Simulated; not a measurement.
A run for the program: R-PBE/def2-TZVPPD on H6N2 (a complex), monomers drawn apart or pushed together. Files ending in .json are basis or fitting sets from the Basis Set Exchange.

Input:
```yaml
crystal:
  periodic: [false, false, false]
  atoms:
    - {symbol: N, position_ang: [-0.20289106, -0.03619853, 0.25073189]}
    - {symbol: H, position_ang: [0.01978596, 0.13166488, 1.23082627]}
    - {symbol: H, position_ang: [0.61315511, -0.45501647, -0.18129993]}
    - {symbol: H, position_ang: [-0.33970917, 0.86601874, -0.19108999]}
    - {symbol: N, position_ang: [-0.07560429, 0.08071135, 3.80150315]}
    - {symbol: H, position_ang: [-0.89815209, -0.50950246, 3.74457647]}
    - {symbol: H, position_ang: [0.62404085, -0.42081898, 4.33647272]}
    - {symbol: H, position_ang: [-0.32871038, 0.90782076, 4.32977113]}
basis:
  gaussian:
    orbitals: def2-TZVPPD.json
hamiltonian:
  xc: {name: PBE}
scf: {lower_state_search: off}
```

Q: What total energy does the run end on?

A: -113.0298 hartree.
